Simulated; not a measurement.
# Molecular dynamics of CH₈OSi

Input:

```yaml
crystal:
  periodic: [false, false, false]
  atoms:
    - { symbol: Si, position_ang: [-0.695437, 0.772714, -0.179655] }
    - { symbol: C, position_ang: [0.340136, -0.915147, 0.862065] }
    - { symbol: H, position_ang: [-1.757239, -0.137018, -0.735644] }
    - { symbol: H, position_ang: [-0.999841, 1.281124, 1.210434] }
    - { symbol: H, position_ang: [-0.881811, 2.057347, -0.983971] }
    - { symbol: H, position_ang: [0.883719, -0.363813, -0.419492] }
    - { symbol: O, position_ang: [0.992546, 0.530906, -1.117688] }
    - { symbol: H, position_ang: [-0.622191, -1.320191, 1.231964] }
    - { symbol: H, position_ang: [0.904438, -1.809968, 0.499349] }
    - { symbol: H, position_ang: [0.903884, -0.49843, 1.720974] }
    - { symbol: H, position_ang: [0.931592, 0.402378, -2.088535] }
basis:
  gaussian: { orbitals: def2-SVP }
hamiltonian:
  xc: revpbe
  dispersion: d4
md:
  timestep: 0.5
  n_steps: 200
  ensemble: nve
  temperature: 300.0
  initial_velocities: maxwell_boltzmann
  seed: 5324
```

Command:

```bash
$ dft run input.yaml --threads 2 --pin off --max-ram 3072MiB --backend cpu --events-out ev --progress --plain --runs-dir out
```

It starts at the highest image of a converged band. Of that band: Neighbouring images differ by up to 2.3 eV, so the band resolves the path poorly. A vibrational analysis at the climbing image gives one clearly imaginary mode, 1080i cm⁻¹: a first-order saddle point.

Output, in part (step lines, the closing report, with atoms numbered from 0):

```
md step     0: t =     0.00 fs  T =   300.0 K  F+E_penalty+E_count = -11083.09482432 eV  E_kin = 0.349002 eV  conserved = -11082.74582232 eV  (26 SCF iters)
[... lines left out ...]
Total energy: -11084.70019847 eV, -407.3552188143 hartree
Atom 0 at    -0.952467     1.610622    -0.818726 Å, force     0.773289    -0.397308    -2.385422 eV/Å
Atom 1 at     1.200001    -3.272706     2.502719 Å, force    -0.157572     1.815124    -1.011683 eV/Å
Atom 2 at    -1.589421     0.236706    -0.774058 Å, force    -0.176197     0.229573     0.052558 eV/Å
Atom 3 at    -1.196872     2.226832     0.537348 Å, force     0.741031     0.014103     0.123898 eV/Å
Atom 4 at    -1.658674     2.601196    -1.774677 Å, force     0.285691    -0.597513     0.341994 eV/Å
Atom 5 at     1.375603    -4.248089     2.993363 Å, force    -0.095357     0.151498     0.261419 eV/Å
Atom 6 at     0.667337     1.248919    -1.640746 Å, force    -1.954009     0.794788     2.734823 eV/Å
Atom 7 at     0.407105    -3.403224     1.686822 Å, force     0.587653     0.028617     0.844565 eV/Å
Atom 8 at     0.814397    -2.401205     3.228913 Å, force     0.996563    -1.782459    -1.260063 eV/Å
Atom 9 at     2.168418    -2.977024     1.909952 Å, force    -1.332875    -0.207698     1.162085 eV/Å
Atom 10 at     1.119237     0.925955    -0.814233 Å, force     0.331785    -0.048726    -0.864173 eV/Å
Dipole moment:    -0.002324    -0.047317     0.361150 e Å
```

The steps, from the saved trajectory:

```csv
time (fs),T (K),potential energy less start (eV),conserved less start (meV/atom)
0.0,300,0.000,0.00
3.0,223,0.091,0.06
6.0,159,0.165,0.07
9.0,245,0.065,0.10
12.0,509,-0.244,-0.12
15.0,729,-0.500,0.00
18.0,993,-0.807,-0.01
21.0,1214,-1.063,0.05
24.0,1550,-1.454,-0.04
27.0,1871,-1.830,-0.29
30.0,1728,-1.660,0.07
33.0,1785,-1.729,-0.14
36.0,1638,-1.554,0.24
39.0,1961,-1.934,-0.15
42.0,1980,-1.954,0.06
45.0,2173,-2.182,-0.23
48.0,2049,-2.034,0.02
51.0,2032,-2.016,-0.07
54.0,1820,-1.768,0.05
57.0,1757,-1.696,-0.11
60.0,1677,-1.603,-0.06
63.0,1756,-1.694,0.00
66.0,1993,-1.969,-0.02
69.0,2177,-2.184,-0.03
72.0,2173,-2.180,-0.10
75.0,1887,-1.846,-0.02
78.0,1669,-1.593,0.00
81.0,1699,-1.628,-0.04
84.0,1845,-1.798,-0.03
87.0,1977,-1.951,0.01
90.0,2089,-2.082,-0.10
93.0,2015,-1.995,-0.06
96.0,1940,-1.910,-0.13
99.0,1709,-1.638,0.08
```

The run went to its last step. The conserved energy stayed within 0.29 meV per atom of its start (net change 0.077 meV per atom), so the integration is sound. The system heated up, since it started high on the potential surface and ran downhill. A run of 0.1 ps of so small a system gives no equilibrium averages. The orbitals stay closed-shell, which can raise the energy where a bond breaks towards radicals; this wasn't checked here.

The step under study would form Si1–O7, C2–H6 and break Si1–C2, H6–O7. These pairs go: Si1–O7 1.95 → 1.85 Å, C2–H6 1.50 → 1.11 Å, Si1–C2 2.24 → 6.29 Å, H6–O7 1.14 → 7.22 Å. In the last frame they stand as after the step (other bonds may differ from the relaxed reactants and products). It ends as CH4 + H4OSi. Pairs count as bonded within 1.25 times the sum of covalent radii (0.12 Å more for H–H).

Last frame:

```xyz
11
Properties=species:S:1:pos:R:3
Si -0.953 1.611 -0.819
C 1.200 -3.273 2.503
H -1.589 0.237 -0.774
H -1.197 2.227 0.537
H -1.659 2.601 -1.775
H 1.376 -4.248 2.993
O 0.667 1.249 -1.641
H 0.407 -3.403 1.687
H 0.814 -2.401 3.229
H 2.168 -2.977 1.910
H 1.119 0.926 -0.814
```

The run took 2.5 min on 2 threads of Intel(R) Xeon(R) Platinum 8488C (Sapphire Rapids), with other jobs on the host, peak memory 0.14 GiB.
